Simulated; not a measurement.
Molecule: fluoroethane, C$_{2}$H$_{5}$F (charge 0, singlet). SMILES: CCF
Geometry: optimised at B3LYP-D3(BJ)/def2-TZVP.

Quantity: atomisation energy (electronic, to ground-state atoms), in kcal/mol. Correlated levels leave the core frozen unless marked. UHF or UKS for open shells. Spin-orbit coupling is left out. Non-relativistic. The coupled-cluster limit lacks core correlation, which all-electron functionals hold. Basis-set limits of correlation are two-point, X^-3; Hartree-Fock from the larger set (for Q and 5 zeta extrapolated as (X+1)exp(-9√X)).

```
level                                program  atomisation energy (kcal/mol)
----------------------------  --------------  -----------------------------
SVWN5/def2-TZVPD                     unnamed                              ?
PBE-D3(BJ)/def2-TZVPD        unnamed + dftd3                              ?
BLYP-D4/def2-TZVPD           unnamed + dftd4                          718.5
BLYP/def2-TZVPD                      unnamed                          714.2
B3LYP/def2-TZVPD                     unnamed                              ?
PBE0/def2-TZVP                       unnamed                          719.8
CCSD/cc-pVDZ                         unnamed                          664.0
CCSD(T)/CBS(cc-pVQZ,cc-pV5Z)         unnamed                          719.4
```

Some entries are withheld; supply them.


- SVWN5/def2-TZVPD, atomisation energy (kcal/mol): 820.0
- PBE-D3(BJ)/def2-TZVPD, atomisation energy (kcal/mol): 733.4
- B3LYP/def2-TZVPD, atomisation energy (kcal/mol): 717.5
